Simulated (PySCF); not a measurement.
# C3H9P (trimethylphosphine) at 6 levels

Wanted: a comparison of 6 runs (HF/STO-3G, HF/def2-SVP, B3LYP/6-31G*, PBE0/def2-SVP, CCSD(T)/6-31G) of C3H9P (trimethylphosphine). The job is set up through a Python script.

Program for the calculation: PySCF 2.14.0.

## (1) Starting point

The species is C3H9P (13 atoms), meant as a singlet with charge 0. As SMILES, `CP(C)C`. The shape is that of a GFN2-xTB optimisation.

Bond lengths: C1–P2 1.854 Å, P2–C3 1.854 Å, P2–C4 1.853 Å, C1–H5 1.088 Å, C1–H6 1.088 Å, C1–H7 1.090 Å, C3–H8 1.090 Å, C3–H9 1.088 Å, C3–H10 1.088 Å, C4–H11 1.088 Å, C4–H12 1.088 Å, C4–H13 1.090 Å. Some angles: C1–P2–C3 97.9°, C1–P2–C4 97.9°, C3–P2–C4 97.9°, P2–C1–H5 109.1°, P2–C1–H6 109.0°, P2–C1–H7 111.4°, P2–C3–H8 111.4°, P2–C3–H9 109.1°, P2–C3–H10 109.1°, P2–C4–H11 109.1°.

## (2) Energy and forces at HF/STO-3G (run 1)

The input, job.py:

```python
# CP(C)C
import pyscf.grad
from pyscf import gto

molecule = gto.M(
    atom='''
C     -0.962929     2.679726    -1.097232
P      1.266362    -0.014797    -1.293933
C      2.240497    -0.079728     2.070044
C     -1.090712    -2.602342    -1.164298
H     -1.956963     2.862954    -2.888239
H      0.101327     4.407994    -0.766019
H     -2.328917     2.413861     0.420162
H      0.610325     0.004800     3.325483
H      3.294964    -1.808355     2.430320
H      3.475660     1.521192     2.442244
H     -0.106940    -4.400681    -0.998947
H     -2.172240    -2.613019    -2.911917
H     -2.370435    -2.371606     0.432332
''',
    max_memory=1860,
    verbose=4,
    charge=0,
    basis='sto-3g',
    unit='bohr',
)

mf = molecule.RHF()
mf.conv_tol = 1e-10
mf.kernel()
if not mf.converged:
    mf = mf.newton().run(mf.mo_coeff, mf.mo_occ)

etot = mf.e_tot
print('E(%s) = %.9f' % ('HF', etot))
grad = mf.Gradients().kernel()
mf.analyze()
```

Run with:

```sh
$ OMP_NUM_THREADS=1 python job.py
```

Log:

```text
PySCF version 2.14.0

[... 80 lines left out ...]
Two-electron Energy =                  348.043836939792470
[... 8 lines left out ...]
MO #5   energy= -7.25217455557043  occ= 2
[... 6 lines left out ...]
MO #12  energy= -0.666128302528682 occ= 2
[... 6 lines left out ...]
MO #19  energy= -0.38466859960069  occ= 2
[... 6 lines left out ...]
MO #26  energy= 0.707523233920274  occ= 0
[... 6 lines left out ...]
MO #33  energy= 0.767015866101529  occ= 0
[... 49 lines left out ...]
Dipole moment(X, Y, Z, Debye): -0.25138,  0.00262,  0.25632
```

It took 5.1 s on 1 thread of Intel Xeon at 2.50GHz (Skylake/Cascade Lake), shared host; peak memory 0.12 GiB.

## (3) Energy and forces at HF/def2-SVP (run 2)

The input, calc.py:

```python
from pyscf import gto

mol = gto.M(
    atom='''
C   -0.509560   1.418050  -0.580630
P    0.670130  -0.007830  -0.684720
C    1.185620  -0.042190   1.095420
C   -0.577180  -1.377100  -0.616120
H   -1.035580   1.515010  -1.528390
H    0.053620   2.332610  -0.405360
H   -1.232410   1.277360   0.222340
H    0.322970   0.002540   1.759770
H    1.743620  -0.956940   1.286070
H    1.839240   0.804980   1.292380
H   -0.056590  -2.328740  -0.528620
H   -1.149500  -1.382750  -1.540920
H   -1.254380  -1.255000   0.228780
''',
    spin=0,
    basis='def2-svp',
    verbose=4,
    max_memory=1860,
)

calc0 = mol.RHF()
calc0.conv_tol = 1e-10
calc0.kernel()
if not calc0.converged:
    calc0 = calc0.newton().run(calc0.mo_coeff, calc0.mo_occ)

e_final = calc0.e_tot
print('E = %.10f Eh' % e_final)
grad = calc0.nuc_grad_method().kernel()
calc0.analyze()
```

Run with:

```sh
$ OMP_NUM_THREADS=1 python calc.py
```

Log:

```text
PySCF version 2.14.0

[... 96 lines left out ...]
MO #10  energy= -0.923832395231261 occ= 2
[... 18 lines left out ...]
MO #29  energy= 0.272770332559458  occ= 0
[... 18 lines left out ...]
MO #48  energy= 0.890462502897623  occ= 0
[... 18 lines left out ...]
MO #67  energy= 1.57443894804673   occ= 0
[... 18 lines left out ...]
MO #86  energy= 2.3162807779373    occ= 0
[... 18 lines left out ...]
MO #105 energy= 3.32453618495661   occ= 0
[... 121 lines left out ...]
Dipole moment(X, Y, Z, Debye): -0.82290,  0.00915,  0.83975
```

Run time: 27 s. Hardware: 1 thread of Intel Xeon at 2.50GHz (Skylake/Cascade Lake), shared host; peak memory 0.24 GiB.

Runs 3 to 4 aren't shown in full; the table further down has their settings and results.

## (4) Energy and forces at PBE0/def2-SVP (run 5)

The input, run.py:

```python
import pyscf.grad
from pyscf import gto, dft

mol = gto.M(
    atom='''
C   -0.509560   1.418050  -0.580630
P    0.670130  -0.007830  -0.684720
C    1.185620  -0.042190   1.095420
C   -0.577180  -1.377100  -0.616120
H   -1.035580   1.515010  -1.528390
H    0.053620   2.332610  -0.405360
H   -1.232410   1.277360   0.222340
H    0.322970   0.002540   1.759770
H    1.743620  -0.956940   1.286070
H    1.839240   0.804980   1.292380
H   -0.056590  -2.328740  -0.528620
H   -1.149500  -1.382750  -1.540920
H   -1.254380  -1.255000   0.228780
''',
    basis='def2-svp',
    max_memory=1860,
    charge=0,
    verbose=4,
)

mf = dft.RKS(mol, xc='pbe0')
mf.grids.level = 5
mf.conv_tol = 1e-10
mf.kernel()
if not mf.converged:
    mf = mf.newton().run(mf.mo_coeff, mf.mo_occ)

etot = mf.e_tot
print('Final energy', etot)
grad = mf.Gradients().kernel()
mf.analyze()
```

Run with:

```sh
$ OMP_NUM_THREADS=1 python run.py
```

Log:

```text
PySCF version 2.14.0

[... 105 lines left out ...]
MO #5   energy= -6.59340309727198  occ= 2
[... 19 lines left out ...]
MO #25  energy= 0.106645359955977  occ= 0
[... 19 lines left out ...]
MO #45  energy= 0.634229646098182  occ= 0
[... 19 lines left out ...]
MO #65  energy= 1.25136720281809   occ= 0
[... 19 lines left out ...]
MO #85  energy= 1.98794040094023   occ= 0
[... 19 lines left out ...]
MO #105 energy= 2.98838800991752   occ= 0
[... 121 lines left out ...]
Dipole moment(X, Y, Z, Debye): -0.84736,  0.00951,  0.86505
```

Run time: 81 s. Hardware: 1 thread of Intel Xeon at 2.50GHz (Skylake/Cascade Lake), shared host; peak memory 1.1 GiB.

## (5) The energy at CCSD(T)/6-31G (run 6)

The input, run.py:

```python
# CP(C)C
from pyscf import gto, scf, cc

mol = gto.Mole()
mol.atom = '''
C   -0.509560   1.418050  -0.580630
P    0.670130  -0.007830  -0.684720
C    1.185620  -0.042190   1.095420
C   -0.577180  -1.377100  -0.616120
H   -1.035580   1.515010  -1.528390
H    0.053620   2.332610  -0.405360
H   -1.232410   1.277360   0.222340
H    0.322970   0.002540   1.759770
H    1.743620  -0.956940   1.286070
H    1.839240   0.804980   1.292380
H   -0.056590  -2.328740  -0.528620
H   -1.149500  -1.382750  -1.540920
H   -1.254380  -1.255000   0.228780
'''
mol.basis = '6-31g'
mol.max_memory = 1860
mol.charge = 0
mol.verbose = 4
mol.spin = 0
mol.build()

calc0 = scf.RHF(mol)
calc0.conv_tol = 1e-10
calc0.kernel()
if not calc0.converged:
    calc0 = calc0.newton().run(calc0.mo_coeff, calc0.mo_occ)

mycc = cc.CCSD(calc0, frozen=8)
mycc.kernel()
e_t = mycc.ccsd_t()
e_tot = mycc.e_tot + e_t
print('Final energy', e_tot)
calc0.analyze()
```

Run with:

```sh
$ OMP_NUM_THREADS=1 python run.py
```

Log:

```text
PySCF version 2.14.0

[... 99 lines left out ...]
Two-electron Energy =                  346.186298446124283
[... 13 lines left out ...]
MO #10  energy= -0.938814047480043 occ= 2
[... 11 lines left out ...]
MO #22  energy= 0.201998174148693  occ= 0
[... 11 lines left out ...]
MO #34  energy= 0.529721496737986  occ= 0
[... 11 lines left out ...]
MO #46  energy= 1.10205552240327   occ= 0
[... 11 lines left out ...]
MO #58  energy= 1.55749869239191   occ= 0
[... 74 lines left out ...]
Dipole moment(X, Y, Z, Debye): -0.97247,  0.01087,  0.99245
```

Run time: 9.6 s. Hardware: 1 thread of Intel Xeon at 2.50GHz (Skylake/Cascade Lake), shared host; peak memory 0.18 GiB.

## (6) All runs side by side

```
run                               level  integration grid  Cartesian functions  energy (Eh)  dipole moment (D) of the reference  HOMO energy (eV)  LUMO energy (eV)  wall time
  1                           HF/STO-3G                 –                   no  -454.402000                                0.36             -7.07             12.84      5.1 s
  2                         HF/def2-SVP                 –                   no  -459.392151                                1.18             -9.04              4.60       27 s
  3  B3LYP/6-31G* (spherical functions)                 5                   no  -461.092768                                1.34             -6.04              1.77       65 s
  4  B3LYP/6-31G* (Cartesian functions)                 5                  yes  -461.097250                                1.34             -6.04              1.77       69 s
  5                       PBE0/def2-SVP                 5                   no  -460.619531                                1.21             -6.37              1.76       81 s
  6                       CCSD(T)/6-31G                 –                   no  -459.873992                                1.39             -9.00              5.50      9.6 s
```

## (7) Summary of results

| quantity | value |
| --- | --- |
| run 6: total energy | -459.87399 Eh |
| run 6: dipole moment (Hartree–Fock density) | 1.39 D |
| run 6: HOMO energy (Hartree–Fock orbitals) | -9.00 eV |
| run 6: LUMO energy (Hartree–Fock orbitals) | 5.50 eV |
| run 6: HOMO–LUMO gap (Hartree–Fock orbitals) | 14.50 eV |
| run 6: correlation energy (8 core orbitals frozen) | -397.9 mEh |
| run 6: (T) correction | -8.36 mEh |
| run 6: T1 diagnostic | 0.007 |

**Reading.** Over runs 1, 2, 3, 4, 5 the dipole moment (its size) runs from 0.36 D (HF/STO-3G) to 1.34 D (B3LYP/6-31G*). The two ends differ in method and basis. Over runs 1, 2, 3, 4, 5 the HOMO–LUMO gap runs from 7.80 eV (B3LYP/6-31G*) to 19.91 eV (HF/STO-3G). Totals of different functionals can't be ranked against each other. In run 1 the basis is minimal, so the values are rough. All runs together took 4.3 min, the longest 81 s.
